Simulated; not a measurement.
Relaxation of C$_{3}$H$_{6}$OS (11 atoms, charge 0, multiplicity 1), to a largest force component of 0.015 eV/Å in at most 40 steps.

All numbers below come from an electronic-structure code, RKS B3LYP-D4/6-31G*.

```xyz
11
Properties=species:S:1:pos:R:3:forces:R:3
O -1.663 0.505 -0.589 -1.52 1.40 0.89
C -0.327 0.827 -0.384 1.00 0.70 -0.90
C 0.616 -0.356 -0.592 2.54 0.78 1.26
C 0.523 -0.846 0.868 -3.00 -1.20 -0.50
S 0.066 0.841 1.376 0.39 0.84 1.73
H -2.160 1.175 0.011 0.74 -1.61 -1.44
H 0.000 1.737 -0.918 -0.34 -0.02 0.11
H 1.717 -0.032 -0.812 -1.99 -0.22 0.33
H 0.354 -1.061 -1.305 -0.77 -1.42 -1.71
H 1.340 -1.298 1.350 1.38 -0.39 0.54
H -0.400 -1.549 1.016 1.57 1.13 -0.31
```

Question: Where does it end, and by what steps?

Answer: The run converged. The force dipped under the threshold on the way, but the program's further checks kept it going. After 8 steps the energy has fallen by 0.538 eV; H6 moved furthest, 0.43 Å.

```tsv
step	energy less start (eV)	largest force component (eV/Å)	accepted
0	0.0000	2.998	yes
1	-0.4451	1.175	yes
2	-0.5183	0.306	yes
3	-0.5280	0.189	yes
4	-0.5303	0.310	yes
5	-0.5367	0.094	yes
6	-0.5378	0.015	yes
7	-0.5380	0.009	yes
8	-0.5380	0.006	yes
```

```xyz
11
Properties=species:S:1:pos:R:3
O -1.636 0.578 -0.701
C -0.319 0.850 -0.312
C 0.553 -0.394 -0.547
C 0.573 -0.894 0.911
S -0.001 0.760 1.542
H -2.203 1.305 -0.396
H 0.045 1.792 -0.737
H 1.553 -0.106 -0.882
H 0.116 -1.081 -1.279
H 1.548 -1.191 1.301
H -0.162 -1.674 1.120
```

Whether the end is a true minimum wasn't checked by a vibrational analysis.

The run took 37 s on 1 thread of Intel(R) Xeon(R) Platinum 8375C CPU @ 2.90GHz (Ice Lake) (shared host), peak memory 0.21 GiB.
